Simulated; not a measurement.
# triplet OF2 at 6 levels

We compute a comparison of 6 runs (U-wB97M-V/STO-3G, U-wB97X/STO-3G, UB2PLYP/STO-3G, UHSE06/STO-3G, USVWN5/STO-3G, FCI/STO-3G) of triplet OF2. 

The calculation is run with an electronic-structure code.

50 further runs of the same task are left out: 8 that didn't finish, 42 set aside as unsound or not needed.

## (1) The structure to begin with

OF2: 3 atoms, total charge 0, spin state triplet. SMILES of the parent species: `FOF`. The shape is that of a GFN2-xTB optimisation. That shape belongs to the parent species and isn't relaxed for this state.

Bond lengths: F1–O2 1.366 Å, O2–F3 1.366 Å. Angles: F1–O2–F3 106.0°.

## (2) The energy at U-wB97M-V/STO-3G (run 1)

The input, input.yaml:

```yaml
crystal:
  periodic: [false, false, false]
  atoms:
    - {symbol: F, position_ang: [0.956190, -0.330530, 0.490900]}
    - {symbol: O, position_ang: [0.000730, 0.544900, 0.060070]}
    - {symbol: F, position_ang: [-0.956920, -0.214370, -0.550970]}
basis:
  gaussian: {orbitals: STO-3G}
magnetization: {spin_polarized: true, initial_magnetization: 2}
hamiltonian: {xc: {name: wB97M-V}}
accuracy: high
```

The run is started by

```bash
$ dft run input.yaml --threads 1 --pin off --max-ram 2610MiB --events-out events.jsonl --progress --plain --runs-dir runs
```

The log of the run:

```text
Warning: RAYON_NUM_THREADS=1 ignored (pool sized by the plan → 1); use --threads N
Functional definition: wB97M-V
  name "wB97M-V"
  parameter omega = 0.3/bohr
  parameter cx = 0.15
  parameter cx01 = 1.007
  parameter cx10 = 0.259
  parameter css00 = 0.443
  parameter css04 = -1.437
  parameter css10 = -4.535
  parameter css20 = -3.390
  parameter css43 = 4.278
  parameter cos00 = 1.000
  parameter cos10 = 1.358
  parameter cos20 = 2.924
  parameter cos21 = -8.812
  parameter cos60 = -1.390
  parameter cos61 = 9.142
  parameter b = 6.0
  parameter c = 0.01
  gx(w, u) = 1 - cx + cx01*u + cx10*w
  gss(w, u) = css00 + css04*u^4 + css10*w + css20*w^2 + css43*w^4*u^3
  gos(w, u) = cos00 + cos10*w + (cos20 + cos21*u)*w^2 + (cos60 + cos61*u)*w^6
  exchange = spin_sum(e_x_unif_sr(omega)*gx(b97_w, b97_u_x)) + cx*exact_x_sr(omega) + exact_x_lr(omega)
  correlation = spin_sum(e_c_pw_mod_same_spin*gss(b97_w, b97_u_same))
      + integral(e_c_pw_mod_opposite_spin*gos(b97_w_opposite, b97_u_opposite)) + vv10(b, c)
250 factors; integrals over basis functions are off by at most 4.7e-8 eV
105 factors; integrals over basis functions are off by at most 1.0e-9 eV
mean field evaluation 1: about -7364.2977 eV, gradient 1.2e1 eV
mean field evaluation 2: about -7364.4924 eV, gradient 1.2e1 eV
mean field evaluation 4: about -7365.3161 eV, gradient 2.6e-1 eV
mean field evaluation 8: about -7365.3678 eV, gradient 1.4e-2 eV
mean field evaluation 16: about -7365.3458 eV, gradient 3.3e-1 eV
mean field evaluation 32: about -7365.3133 eV, gradient 2.0e0 eV
mean field -7365.36882903 eV, -270.6723120406 hartree, gradient 2.3e-8 eV, S^2 2.005407; 2 other end points of the search recorded, 0 dependent functions left out
reference -7365.36882965 eV, -270.6723120633 hartree; 14, 12 occupied and 1, 3 virtual orbitals, 250 factors
Total energy: -7365.36882965 eV, -270.6723120633 hartree
```

Run time: 45 s. Hardware: 1 thread of Arm Neoverse V2, shared host; peak memory 0.36 GiB.

## (3) A single-point energy at U-wB97X/STO-3G (run 2)

The input, in.yaml:

```yaml
crystal:
  periodic: [false, false, false]
  atoms:
    - {symbol: F, position_ang: [0.956190, -0.330530, 0.490900]}
    - {symbol: O, position_ang: [0.000730, 0.544900, 0.060070]}
    - {symbol: F, position_ang: [-0.956920, -0.214370, -0.550970]}
basis:
  gaussian:
    orbitals: STO-3G
magnetization:
  spin_polarized: true
  initial_magnetization: 2
hamiltonian:
  xc: {name: wB97X}
accuracy: high
```

The run is started by

```bash
$ dft run in.yaml --threads 1 --pin off --max-ram 2610MiB --events-out events.jsonl --progress --plain --runs-dir runs
```

The log of the run, shortened:

```text
Warning: RAYON_NUM_THREADS=1 ignored (pool sized by the plan → 1); use --threads N
Functional definition: wB97X
  name "wB97X"
[...]
      + exact_x_lr(omega)
[...]
      + integral(e_c_pw_opposite_spin*poly(b97_u_opposite, 1, cos1, cos2, cos3, cos4))
250 factors; integrals over basis functions are off by at most 4.7e-8 eV
105 factors; integrals over basis functions are off by at most 1.0e-9 eV
[...]
mean field -7364.39319759 eV, -270.6364582465 hartree, gradient 8.0e-9 eV, S^2 2.006716; 2 other end points of the search recorded, 0 dependent functions left out
reference -7364.39319718 eV, -270.6364582315 hartree; 14, 12 occupied and 1, 3 virtual orbitals, 250 factors
Total energy: -7364.39319718 eV, -270.6364582315 hartree
```

Run time: 17 s. Hardware: 1 thread of Arm Neoverse V2, shared host; peak memory 0.29 GiB.

Runs 3 to 5 aren't shown in full; the table further down has their settings and results.

## (4) The energy at FCI/STO-3G (run 6)

Edit in.yaml of step 3 so:

```diff
@@ -7,9 +7,5 @@
 basis:
-  gaussian:
-    orbitals: STO-3G
-magnetization:
-  spin_polarized: true
-  initial_magnetization: 2
-hamiltonian:
-  xc: {name: wB97X}
+  gaussian: {orbitals: STO-3G}
+magnetization: {spin_polarized: true, initial_magnetization: 2}
+correlation: {method: fci, frozen_orbitals: {F: 1, O: 1}}
 accuracy: high
```

The run is started by

```bash
$ dft run in.yaml --threads 1 --pin off --max-ram 2610MiB --events-out events.jsonl --progress --plain --runs-dir runs
```

The log of the run, shortened:

```text
Warning: RAYON_NUM_THREADS=1 ignored (pool sized by the plan → 1); use --threads N
Functional definition: HF
  name "HF"
[...]
250 factors; integrals over basis functions are off by at most 4.7e-8 eV
[...]
mean field -7336.33204167 eV, -269.6052297869 hartree, gradient 7.9e-8 eV, S^2 2.051879; 14 other end points of the search recorded, 0 dependent functions left out
determinant -7336.33204167 eV, -269.6052297869 hartree, with singles and doubles -7339.21991619 eV, -269.7113572182 hartree
determinant -7336.31628832 eV, -269.6046508619 hartree, with singles and doubles -7339.20835840 eV, -269.7109324770 hartree
determinant -7336.18135431 eV, -269.5996921286 hartree, with singles and doubles -7339.20417369 eV, -269.7107786919 hartree
determinant -7335.12303011 eV, -269.5607994315 hartree, with singles and doubles -7336.91640648 eV, -269.6267047977 hartree
determinant -7335.10227358 eV, -269.5600366433 hartree, with singles and doubles -7336.90011175 eV, -269.6261059772 hartree
determinant -7336.33204167 eV, -269.6052297869 hartree, with singles and doubles -7339.30518830 eV, -269.7144909104 hartree
determinant -7336.31628832 eV, -269.6046508619 hartree, with singles and doubles -7339.29668971 eV, -269.7141785929 hartree
determinant -7336.18135431 eV, -269.5996921286 hartree, with singles and doubles -7339.20166239 eV, -269.7106864031 hartree
3 core orbitals not correlated: weight in the atoms' cores, before any rotation towards them, 1.000 or more for the frozen orbitals, at most 0.000 for the correlated occupied ones
reference -7336.23836511 eV, -269.6017872370 hartree; 11, 9 occupied and 1, 3 virtual orbitals, 250 factors
state -7339.64757461 eV, -269.7270733752 hartree
Total energy: -7339.64757461 eV, -269.7270733752 hartree
```

It took 0.8 s on 1 thread of Arm Neoverse V2, shared host.

## (5) The series

| run | level | frozen core orbitals | energy (Eh) | ⟨S²⟩ | wall time |
| --- | --- | --- | --- | --- | --- |
| 1 | U-wB97M-V/STO-3G | – | -270.672312 | 2.005 | 45 s |
| 2 | U-wB97X/STO-3G | – | -270.636458 | 2.007 | 17 s |
| 3 | UB2PLYP/STO-3G | 3 | -270.343168 | 2.007 | 2.3 s |
| 4 | UHSE06/STO-3G | – | -270.437541 | 2.007 | 1.7 s |
| 5 | USVWN5/STO-3G | – | -268.845414 | 2.001 | 1.2 s |
| 6 | FCI/STO-3G | 3 | -269.727073 | – | 0.8 s |

## (6) Outcome

| quantity | value |
| --- | --- |
| run 6: total energy | -269.72707 Eh |
| run 6: correlation energy (3 core orbitals frozen) | -125.3 mEh |

What this shows: Totals of different functionals can't be ranked against each other. In runs 1, 2, 3, 4, 5, 6 the basis is minimal, so the values are rough. All runs together took 68 s, the longest 45 s.
